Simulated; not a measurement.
# Relaxing P2S3

These are results of DFT PBE, scalar-relativistic, plane waves, PAW, not measurements. Cutoff 420 eV, Γ-centred k mesh, Gaussian smearing, no spin polarisation in the final step.

P2S3 was placed on the sites of a reported La2O3 cell (P321, No. 150), with P in place of La, S in place of O, at a guessed volume.

```xyz
5
Lattice="4.5295 0.0000 0.0000 -2.2647 3.9226 0.0000 0.0000 0.0000 7.0535" Properties=species:S:1:pos:R:3 pbc="T T T"
P     0.0000    2.6151    1.7634
P     2.2647    1.3075    5.2902
S     0.5662    0.9807    0.0000
S     3.3971    0.0000    0.0000
S    -1.6986    2.9420    0.0000
```

Cell and atoms relax at zero pressure; the relaxation can't lower the symmetry of the start. After a coarse first stage the cell is made exact in the group found at 0.06 Å.

The zero of energy is the elements' standard structures at the same level; no fitted shifts are applied.

(1) What does it relax into?

(2) What are its volume, energy, density and gap?

Answers

(1) It keeps P321 (No. 150), but not the shape of the type it started on. Conventional cell: a = 5.826 Å, c = 4.473 Å. Around P lie 3 S at 2.18 Å; around S lie 2 P at 2.18 Å.

```cif
data_structure
_symmetry_space_group_name_H-M 'P321'
_symmetry_Int_Tables_number 150
_cell_length_a 5.8260
_cell_length_b 5.8260
_cell_length_c 4.4727
_cell_angle_alpha 90.000
_cell_angle_beta 90.000
_cell_angle_gamma 120.000
_cell_volume 131.48
loop_
_atom_site_label
_atom_site_type_symbol
_atom_site_symmetry_multiplicity
_atom_site_Wyckoff_symbol
_atom_site_fract_x
_atom_site_fract_y
_atom_site_fract_z
_atom_site_occupancy
P1 P 2 d 0.33333 0.66667 0.20019 1
S1 S 3 e 0.31749 0.31749 0.00000 1
```

(2) The volume per atom is 26.3 Å³. The density is 2.0 g/cm³, the energy over the elements is 0.094 eV/atom and the gap on the 6×6×6 mesh is 0.76 eV.

The final run used a 6×6×6 mesh on its 5-atom cell and 0.02 eV smearing. No dispersion correction is applied, so the spacing between layers, chains or molecules is poorly fixed, and with it the volume and density. Symmetry constrained the relaxation, so the result can be a saddle point.

Cost: 3 runs of about 1.2 core-minutes in all, on Intel Xeon 6975P-C (Granite Rapids) (shared hosts).